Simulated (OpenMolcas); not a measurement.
# singlet [NH]2+, step by step

Wanted: the energy (UHF/6-311G), then a single-point energy (CASSCF(2,2)/6-311G), then the energy (CASPT2(2,2)/6-311G), then the energy (SC-NEVPT2(2,2)/6-311G), then the energy (MRCI(2,2)/6-311G) of singlet [NH]2+. 

Program for the calculation: OpenMolcas 26.06.

### Step 1. Starting point

The species is [NH]2+ (2 atoms), meant as a singlet with charge +2. SMILES of the parent species: `[NH+]`. Geometry: relaxed at GFN2-xTB. That shape belongs to the parent species and isn't relaxed for this state.

Bond lengths: N1–H2 1.093 Å.

### Step 2. The energy at UHF/6-311G (run 1)

step1.input reads:

```
* HN Hartree-Fock

&GATEWAY
  BasLib
  $CurrDir
  BasisSet
  N.6-311G....
  N1 0.000000 0.000000 0.000000 angstrom
  End of Basis
  BasisSet
  H.6-311G....
  H2 0.000000 0.000000 1.092650 angstrom
  End of Basis

&SEWARD

&SCF
  UHF
  Charge
  2
  Scramble
  0.25
  PrOrbitals
  1 1
```

The basis set 6-311G is read from a file made from the Basis Set Exchange's data (not shown).

Run with:

```sh
$ export MOLCAS_MEM=1860
$ pymolcas step1.input > step1.log
```

Standard output:

```text
--- Start Module: gateway ---
[...]
--- Stop Module: gateway /rc=_RC_ALL_IS_WELL_ ---
--- Start Module: seward ---
[...]
      Basis functions           16
--- Stop Module: seward /rc=_RC_ALL_IS_WELL_ ---
--- Start Module: scf ---
[...]
       Convergence after  20 Iterations
[...]
::    Total SCF energy                                -53.5367448412
[...]
      Total spin, S                                     0.4578323098
[...]
      Total electronic charge=    6.000000
      Total            charge=    2.000000
[...]
      Dipole Moment (debye):
      Origin of the operator (angstrom)=    0.0000    0.0000    0.0734
                   X=  1.3760E-06               Y= -2.5607E-07               Z=  2.4997E+00           Total=  2.4997E+00
      Center of Charge (angstrom)
[...]
--- Stop Module: scf /rc=_RC_ALL_IS_WELL_ ---
[...]
```

Run time: 1.7 s. Hardware: 1 thread of Arm Neoverse V2, shared host; peak memory 0.37 GiB.

### Step 3. A single-point energy at CASSCF(2,2)/6-311G (run 2)

step2.input reads:

```
* HN CASSCF
&GATEWAY
BasLib
$CurrDir
BasisSet
N.6-311G....
N1 0.000000 0.000000 0.000000 angstrom
End of Basis
BasisSet
H.6-311G....
H2 0.000000 0.000000 1.092650 angstrom
End of Basis
&SEWARD
&RASSCF
FileOrb
$CurrDir/step1.UnaOrb
Spin
1
Nactel
2 0 0
Inactive
2
Ras2
2
OrbListing
Nothing
OrbAppear
Compact
```

The basis set 6-311G is read from a file made from the Basis Set Exchange's data (not shown).

Run with:

```sh
$ export MOLCAS_MEM=1860
$ pymolcas step2.input > step2.log
```

Standard output:

```text
--- Start Module: gateway ---
[...]
--- Stop Module: gateway /rc=_RC_ALL_IS_WELL_ ---
--- Start Module: seward ---
[...]
      Basis functions           16
--- Stop Module: seward /rc=_RC_ALL_IS_WELL_ ---
--- Start Module: rasscf ---
[...]
      Number of active orbitals                  2
[...]
      Spin quantum number                      0.0
[...]
      Active orbitals                            2
[...]
      Number of CSFs                             3
[...]
      Number of root(s) required                 1
[...]
      Convergence after 11 iterations
[...]
      printout of CI-coefficients larger than  0.05 for root  1
      energy=     -53.540342
      conf/sym  11     Coeff  Weight
             1  20   0.98748 0.97512
             3  02  -0.15773 0.02488
      Natural orbitals and occupation numbers for root  1
      sym 1:   1.950245   0.049755
      ************************************************************************************************************************
      *                                                    Final results                                                     *
[...]
::    RASSCF root number  1 Total energy:    -53.54034193
[...]
      Total electronic charge=    6.000000
      Total            charge=    2.000000
[...]
      Dipole Moment (debye):
      Origin of the operator (angstrom)=    0.0000    0.0000    0.0734
                   X=  6.2303E-06               Y=  5.0887E-05               Z=  2.7703E+00           Total=  2.7703E+00
      Center of Charge (angstrom)
[...]
--- Stop Module: rasscf /rc=_RC_ALL_IS_WELL_ ---
[...]
```

Wall time 1.5 s (1 thread of Arm Neoverse V2, shared host); peak memory 0.37 GiB.

### Step 4. The energy at CASPT2(2,2)/6-311G (run 3)

step3.input reads:

```
&GATEWAY
BASLIB = $CurrDir
BASISSET
N.6-311G....
N1 0.000000 0.000000 0.000000 angstrom
End of Basis
BASISSET
H.6-311G....
H2 0.000000 0.000000 1.092650 angstrom
End of Basis
&SEWARD
&RASSCF
FILEORB = $CurrDir/step2.RasOrb
SPIN = 1
NACTEL = 2 0 0
INACTIVE = 2
RAS2 = 2
ORBLISTING = Nothing
ORBAPPEAR = Compact
&CASPT2
IMAGINARY = 0.1
FROZEN = 1
```

The basis set 6-311G is read from a file made from the Basis Set Exchange's data (not shown).

Run with:

```sh
$ export MOLCAS_MEM=1860
$ pymolcas step3.input > step3.log
```

Standard output:

```text
--- Start Module: gateway ---
[...]
--- Stop Module: gateway /rc=_RC_ALL_IS_WELL_ ---
[...]
      Basis functions           16
[...]
--- Start Module: rasscf ---
[...]
      Number of active orbitals                  2
[...]
      Spin quantum number                      0.0
[...]
      Active orbitals                            2
[...]
      Number of CSFs                             3
[...]
      Number of root(s) required                 1
[...]
      Convergence after  4 iterations
[...]
      printout of CI-coefficients larger than  0.05 for root  1
      energy=     -53.540342
      conf/sym  11     Coeff  Weight
             1  20   0.98748 0.97512
             3  02  -0.15773 0.02488
      Natural orbitals and occupation numbers for root  1
      sym 1:   1.950245   0.049755
      ************************************************************************************************************************
      *                                                    Final results                                                     *
[...]
::    RASSCF root number  1 Total energy:    -53.54034194
[...]
      Total electronic charge=    6.000000
      Total            charge=    2.000000
[...]
      Dipole Moment (debye):
      Origin of the operator (angstrom)=    0.0000    0.0000    0.0734
                   X=  2.8372E-06               Y=  2.3427E-05               Z=  2.7703E+00           Total=  2.7703E+00
      Center of Charge (angstrom)
[...]
--- Stop Module: rasscf /rc=_RC_ALL_IS_WELL_ ---
--- Start Module: caspt2 ---
[...]
 ###    WARNING: User changed nr of frozen orbitals.                         ###
 ###############################################################################
[...]
      E2 (Variational):          -0.0357911630
      Total energy:             -53.5761330982
[...]
      Reference weight:           0.98796
[...]
::    CASPT2 Root  1     Total energy:    -53.57613310
[...]
--- Stop Module: caspt2 /rc=_RC_ALL_IS_WELL_ ---
[...]
```

It took 1.5 s on 1 thread of Arm Neoverse V2, shared host; peak memory 0.37 GiB.

### Step 5. The energy at SC-NEVPT2(2,2)/6-311G (run 4)

step4.inp reads:

```
* HN NEVPT2

&GATEWAY
  BASLIB=$CurrDir
  BASISSET
  N.6-311G....
  N1 0.000000 0.000000 0.000000 angstrom
  End of Basis
  BASISSET
  H.6-311G....
  H2 0.000000 0.000000 1.092650 angstrom
  End of Basis

&SEWARD

&RASSCF
  FILEORB=$CurrDir/step2.RasOrb
  SPIN=1
  NACTEL=2 0 0
  INACTIVE=2
  RAS2=2
  ORBLISTING=Nothing
  ORBAPPEAR=Compact

&CASPT2
  SC-NEVPT2
  FROZEN=1
```

The basis set 6-311G is read from a file made from the Basis Set Exchange's data (not shown).

Run with:

```sh
$ export MOLCAS_MEM=1860
$ pymolcas step4.inp > step4.log
```

Standard output:

```text
--- Start Module: gateway ---
[...]
--- Stop Module: gateway /rc=_RC_ALL_IS_WELL_ ---
[...]
      Basis functions           16
[...]
--- Start Module: rasscf ---
[...]
      Number of active orbitals                  2
[...]
      Spin quantum number                      0.0
[...]
      Active orbitals                            2
[...]
      Number of CSFs                             3
[...]
      Number of root(s) required                 1
[...]
      Convergence after  4 iterations
[...]
      printout of CI-coefficients larger than  0.05 for root  1
      energy=     -53.540342
      conf/sym  11     Coeff  Weight
             1  20   0.98748 0.97512
             3  02  -0.15773 0.02488
      Natural orbitals and occupation numbers for root  1
      sym 1:   1.950245   0.049755
      ************************************************************************************************************************
      *                                                    Final results                                                     *
[...]
::    RASSCF root number  1 Total energy:    -53.54034194
[...]
      Total electronic charge=    6.000000
      Total            charge=    2.000000
[...]
      Dipole Moment (debye):
      Origin of the operator (angstrom)=    0.0000    0.0000    0.0734
                   X=  2.8372E-06               Y=  2.3427E-05               Z=  2.7703E+00           Total=  2.7703E+00
      Center of Charge (angstrom)
[...]
--- Stop Module: rasscf /rc=_RC_ALL_IS_WELL_ ---
--- Start Module: caspt2 ---
[...]
 ###    WARNING: User changed nr of frozen orbitals.                         ###
 ###############################################################################
[...]
      E2 (Variational):          -0.0331547883
[...]
      E2 (Variational):          -0.0331547702
      Total energy:             -53.5734967055
[...]
      Reference weight:           0.98999
[...]
::    SC-NEVPT2 Root  1     Total energy:    -53.57349671
[...]
--- Stop Module: caspt2 /rc=_RC_ALL_IS_WELL_ ---
[...]
```

It took 1.4 s on 1 thread of Arm Neoverse V2, shared host; peak memory 0.37 GiB.

### Step 6. A single-point energy at MRCI(2,2)/6-311G (run 5)

step5.input reads:

```
&gateway
baslib = $CurrDir
basisset
N.6-311G....
N1 0.000000 0.000000 0.000000 angstrom
End of Basis
basisset
H.6-311G....
H2 0.000000 0.000000 1.092650 angstrom
End of Basis
&seward
&rasscf
fileorb = $CurrDir/step2.RasOrb
spin = 1
nactel = 2 0 0
inactive = 2
ras2 = 2
orblisting = Nothing
orbappear = Compact
&motra
lumorb
frozen = 1
&guga
electrons = 4
spin = 1
inactive = 1
active = 2
ciall = 1
&mrci
sdci
```

The basis set 6-311G is read from a file made from the Basis Set Exchange's data (not shown).

Run with:

```sh
$ export MOLCAS_MEM=1860
$ pymolcas step5.input > step5.log
```

Standard output:

```text
--- Start Module: gateway ---
[...]
--- Stop Module: gateway /rc=_RC_ALL_IS_WELL_ ---
[...]
      Basis functions           16
[...]
      Number of active orbitals                  2
[...]
      Spin quantum number                      0.0
[...]
      Active orbitals                            2
[...]
      Number of CSFs                             3
[...]
      Number of root(s) required                 1
[...]
      Convergence after  4 iterations
[...]
      printout of CI-coefficients larger than  0.05 for root  1
      energy=     -53.540342
      conf/sym  11     Coeff  Weight
             1  20   0.98748 0.97512
             3  02  -0.15773 0.02488
      Natural orbitals and occupation numbers for root  1
      sym 1:   1.950245   0.049755
      ************************************************************************************************************************
      *                                                    Final results                                                     *
[...]
::    RASSCF root number  1 Total energy:    -53.54034194
[...]
      Dipole Moment (debye):
      Origin of the operator (angstrom)=    0.0000    0.0000    0.0734
                   X=  2.8372E-06               Y=  2.3427E-05               Z=  2.7703E+00           Total=  2.7703E+00
      Center of Charge (angstrom)
[...]
      *** WARNING: Default frozen orbitals is overwritten by user input.
      *** Default values:   1
[...]
--- Start Module: guga ---
[...]
--- Stop Module: guga /rc=_RC_ALL_IS_WELL_ ---
--- Start Module: mrci ---
[...]
       (But an ACPF correction will be computed)
       USE THE DEFAULT ACPF G-VALUE GFAC=  0.50000000000000000
[...]
                      CI ENERGY:   -53.59402477
[...]
                ACPF CORRECTION:    -0.00108631
[...]
      Total electronic charge=    6.000000
      Total            charge=    2.000000
[...]
     ACPF CORRECTION:     -0.00108631
[...]
  CI State   1     Total energy:    -53.59402477     QDav:     -0.00221750     QACPF:     -0.00108631
[...]
--- Stop Module: mrci /rc=_RC_ALL_IS_WELL_ ---
[...]
```

Run time: 1.5 s. Hardware: 1 thread of Arm Neoverse V2, shared host; peak memory 0.37 GiB.

### Step 7. Results

| quantity | value |
| --- | --- |
| run 1, UHF/6-311G: total energy | -53.53674 Eh |
| run 1, UHF/6-311G: HOMO energy | -43.57 eV |
| run 1, UHF/6-311G: LUMO energy | -24.29 eV |
| run 1, UHF/6-311G: HOMO–LUMO gap | 19.27 eV |
| run 1, UHF/6-311G: ⟨S²⟩ | 0.667 |
| run 2, CASSCF(2,2)/6-311G: total energy | -53.54034 Eh |
| run 3, CASPT2(2,2)/6-311G: total energy | -53.57613 Eh |
| run 4, SC-NEVPT2(2,2)/6-311G: total energy | -53.57350 Eh |
| run 5, MRCI(2,2)/6-311G: total energy | -53.59402 Eh |

What this shows: ⟨S²⟩ (run 1, UHF/6-311G) is 0.67 where a pure singlet has 0.00: the reference is spin-contaminated.
